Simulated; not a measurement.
in.yaml

```yaml
crystal:
  periodic: [false, false, false]
  atoms:
    - {symbol: Li, position_ang: [0.000000, 0.000000, -0.438225]}
    - {symbol: H, position_ang: [0.000000, 0.391571, 1.508881]}
    - {symbol: H, position_ang: [0.000000, -0.391571, 1.508881]}
basis:
  gaussian: {orbitals: def2-SVPD}
total_charge: -1
magnetization: {spin_polarized: false, initial_magnetization: 2}
hamiltonian: {xc: {name: PBE0}}
correlation: {method: ccsdt, electrons: outside_noble_gas}
accuracy: high
scf: {lower_state_search: full}
```

```sh
$ dft run in.yaml --threads 1 --pin off --events-out ev --progress --plain --max-ram 2393MiB
```

Output:

```
585 factors; integrals over basis functions are off by at most 3.0e-9 eV
mean field evaluation 1: about -233.7890 eV, gradient 7.8e0 eV
mean field evaluation 2: about -233.7897 eV, gradient 7.8e0 eV
mean field evaluation 4: about -234.5153 eV, gradient 4.7e-1 eV
mean field evaluation 8: about -234.5167 eV, gradient 2.5e-3 eV
mean field evaluation 16: about -234.5167 eV, gradient 6.2e-8 eV
mean field evaluation 32: about -234.3782 eV, gradient 4.5e-1 eV
mean field evaluation 64: about -234.2272 eV, gradient 3.4e-4 eV
mean field -234.51673309 eV, -8.6183309798 hartree, gradient 6.2e-8 eV, S^2 2.000000; 10 other end points of the search recorded, 0 dependent functions left out
mean field evaluation 96: about -232.0784 eV, gradient 2.3e0 eV
mean field evaluation 128: about -231.2863 eV, gradient 1.5e-4 eV
1 core orbitals not correlated: weight in the atoms' cores, before any rotation towards them, 1.000 or more for the frozen orbitals, at most 0.000 for the correlated occupied ones
reference -232.14060203 eV, -8.5310097741 hartree; 3, 1 occupied and 24, 26 virtual orbitals, 585 factors
second order -0.91214399 eV of doubles, -0.03237880 eV of singles
cycle   1  -1.13748666 eV  change   -1.9e-1 eV  update   3.8e-2
cycle   2  -1.23392334 eV  change   -9.6e-2 eV  update   1.7e-2
cycle   3  -1.23350764 eV  change    4.2e-4 eV  update   4.8e-3
cycle   4  -1.23343142 eV  change    7.6e-5 eV  update   1.4e-3
cycle   5  -1.23302963 eV  change    4.0e-4 eV  update   4.9e-4
cycle   6  -1.23307504 eV  change   -4.5e-5 eV  update   1.5e-4
cycle   7  -1.23312638 eV  change   -5.1e-5 eV  update   6.2e-5
cycle   8  -1.23312032 eV  change    6.1e-6 eV  update   2.3e-5
cycle   9  -1.23311575 eV  change    4.6e-6 eV  update   7.3e-6
cycle  10  -1.23311770 eV  change   -1.9e-6 eV  update   2.9e-6
cycle  11  -1.23311799 eV  change   -3.0e-7 eV  update   8.9e-7
cycle  12  -1.23311791 eV  change    7.8e-8 eV  update   3.1e-7
cycle  13  -1.23311777 eV  change    1.5e-7 eV  update   9.7e-8
cycle  14  -1.23311777 eV  change   -5.9e-9 eV  update   3.3e-8
cycle  15  -1.23311778 eV  change   -1.2e-8 eV  update   1.4e-8
cycle  16  -1.23311778 eV  change    4.7e-9 eV  update   9.4e-9
cycle  17  -1.23311778 eV  change    1.6e-9 eV  update   4.0e-9
cycle  18  -1.23311778 eV  change  -1.4e-10 eV  update   1.5e-9
cycle  19  -1.23311778 eV  change   6.3e-11 eV  update  4.0e-10
Total energy: -233.37371981 eV, -8.5763260166 hartree
```

Ran on 1 thread of Arm Neoverse V2, shared host: 4.9 s wall, 0.17 GiB peak host memory.
